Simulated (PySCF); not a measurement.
Homolysis of single bonds, series allenyl-X. All species are isolated molecules in the gas phase. One relaxed conformer stands for each flexible species; it need not be the lowest. Strings in code marks are SMILES.

Level of theory: PBE-D3(BJ)/def2-TZVP // B3LYP-D3(BJ)/def2-TZVP (PySCF). 

```csv
species,dipole moment (D)
whole molecule (`C=C=C`),___
radical fragment (`C(=C)=C[CH2]`),0.17
whole molecule (`C=C=CCl`),1.63
whole molecule (`C=C=CI`),1.42
whole molecule (`C=C=CN`),–
whole molecule (`C=C=CC=O`),–
whole molecule (`C=C=CSC`),–
whole molecule (`C(C=C=C)#C`),0.74
whole molecule (`C=C=CCO`),–
radical fragment (`[CH2]O`),–
radical fragment (`[GeH3]`),0.05
whole molecule (`C=C=C[SeH]`),–
```

Fill in the missing entries.


- whole molecule (`C=C=C`), dipole moment (D): 0.00
